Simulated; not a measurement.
Compare A (`C#COC`) with its isomer B (`C=C1CO1`).

Calculated with an electronic-structure code (gas phase, PBE0-D4/def2-TZVP geometries, no zero-point term in ΔE). CCSD(T)/CBS is the MP2 limit (def2-TZVPP, def2-QZVPP) plus CCSD(T) − MP2 in def2-TZVPP, frozen cores. This one scheme is used for every species. DFT in def2-TZVPP. B3LYP here is the variant with VWN-RPA as its local correlation; programs differ in this.

A:

```xyz
8

C    -0.4023    0.7565    1.9011
C    -0.3639    0.6931    0.7038
O    -0.3365    0.6518   -0.5865
C     0.2763   -0.5210   -1.1349
H    -0.4438    0.8270    2.9602
H     1.3164   -0.5864   -0.8097
H     0.2244   -0.4098   -2.2156
H    -0.2704   -1.4114   -0.8183
```

B:

Z-matrix (Å, degrees):
```
C
C 1 1.429
O 1 1.464 2 55.4
H 1 1.086 2 120.2 3 100.1
H 1 1.086 2 120.2 3 -100.2
C 2 1.314 1 156.7 3 -180.0
H 6 1.082 2 120.9 1 180.0
H 6 1.080 2 119.8 1 -0.0
```

Problem. Which is lower in electronic energy at CCSD(T)/CBS, and by how much? (An estimate is asked.)

Solution. The program gave: B, by 50.2 kJ/mol.

Problem. Give E(B) − E(A) in kJ/mol with LDA (SPW92), B3LYP-D4, r2SCAN-D4, BLYP-D4, B2PLYP, CCSD(T)/def2-SVP, B3LYP. (Estimate.)

Solution. The program gave: LDA (SPW92) -78.1, B3LYP-D4 -51.3, r2SCAN-D4 -70.1, BLYP-D4 -52.4, B2PLYP -47.4, CCSD(T)/def2-SVP -49.2, B3LYP -50.5. None reverses the order clearly.

Largest T1 diagnostic: 0.013.

From r2SCAN to r2SCAN0 (25 % exact exchange), in def2-TZVPP and without D4, E(B) − E(A) moves by +3.2 kJ/mol. Leaving LDA and LC-ωPBE aside and taking each functional with its dispersion term where it has one, the values, not all of them listed here, spread over 29.3 kJ/mol, from revPBE-D4 to BHLYP-D4. LDA lies −4.3 kJ/mol from PBE without D4.

Wall-clock times of runs on species here (8 atoms): revPBE-D4/def2-TZVPP single point (2 runs), 1.6 to 2.2 s each; B3LYP-D4/def2-TZVPP single point (2 runs), 2.8 to 3.4 s each; PBE-D4/def2-TZVPP single point (2 runs), 2 to 5.5 s each; r2SCAN-D4/def2-TZVPP single point (2 runs), 4.1 to 8 s each; PBE0-D4/def2-TZVP relaxation (2 runs), 18 to 30 s each; CCSD(T)/def2-TZVPP single point (2 runs), 46 s to 1.8 min each. They ran on 2 threads of Arm Neoverse V1 (where recorded). Some hosts were shared with other jobs. The program was a development build.
